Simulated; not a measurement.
Basis-set extrapolation for C4H8S, SMILES `C=CSCC` (PBE0-D4/def2-TZVP geometry, frozen core). Multiplicity 1, RHF reference.

```json
{"": "HF", "def2-TZVPP": "-553.704784", "def2-QZVPP": "-553.723409"}
{"": "MP2 correlation", "def2-TZVPP": "-0.855723", "def2-QZVPP": "-0.914274"}
{"": "CCSD(T) correlation", "def2-TZVPP": "-0.950403", "def2-QZVPP": "not run"}
```

Energies in hartree. Use E(X) = E(∞) + A·exp(−7.88·√X) for Hartree–Fock and E(X) = E(∞) + B·X^(−2.97) for correlation, with X = 3 and 4, and add CCSD(T) minus MP2 of the smaller set to the MP2 limit.

Question: What is the CCSD(T) energy at the basis-set limit?

Answer: HF limit: -553.723409 + (-0.018625) × 0.13774 = -553.72597. MP2 limit: -0.914274 + (-0.058551) × 0.74074 = -0.95765. Higher-order term: -0.950403 − (-0.855723) = -0.09468. Total: -554.77830 hartree, 3.35 eV below CCSD(T)/def2-TZVPP.

Wall times of runs on this molecule (13 atoms): PBE0-D4/def2-TZVPP single point, 15 s; PBE0-D4/def2-TZVP relaxation, 59 s. They ran on one NVIDIA H100 GPU, with 2 threads of AMD EPYC 7R13. The hosts and some GPUs were shared, and the program was a development build.
